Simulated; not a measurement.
K3Sb (P6₃/mmc, No. 194), treated with r²SCAN (PAW).

Run with plane-wave cutoff 500 eV, 12×12×4 k mesh (along the axes of the cell as run), Fermi–Dirac smearing 0.05 eV, scalar-relativistic PAW data made under PBE.

Cell (relaxed at this level):

```cif
data_K6Sb2
_chemical_formula_sum 'Sb2 K6'
_space_group_name_H-M_alt 'P 1'
_space_group_IT_number 1
_cell_length_a 6.07158
_cell_length_b 6.07158
_cell_length_c 10.76207
_cell_angle_alpha 90.000
_cell_angle_beta 90.000
_cell_angle_gamma 120.000
loop_
_space_group_symop_operation_xyz
  'x, y, z'
loop_
_atom_site_label
_atom_site_type_symbol
_atom_site_fract_x
_atom_site_fract_y
_atom_site_fract_z
_atom_site_occupancy
Sb1 Sb 0.33333 0.66667 0.25000 1
Sb2 Sb 0.66667 0.33333 0.75000 1
K1 K 0.00000 0.00000 0.25000 1
K2 K 0.00000 0.00000 0.75000 1
K3 K 0.33333 0.66667 0.58273 1
K4 K 0.66667 0.33333 0.08273 1
K5 K 0.33333 0.66667 0.91727 1
K6 K 0.66667 0.33333 0.41727 1
```

Q: Estimate the band gap that the calculation returns.

A: 
band gap: 0.81 eV (on the SCF k mesh)

Spin–orbit coupling is not included; with these elements it can move the gap by several tenths of an eV or more.

The computed numbers hold no vibrational or temperature effects.
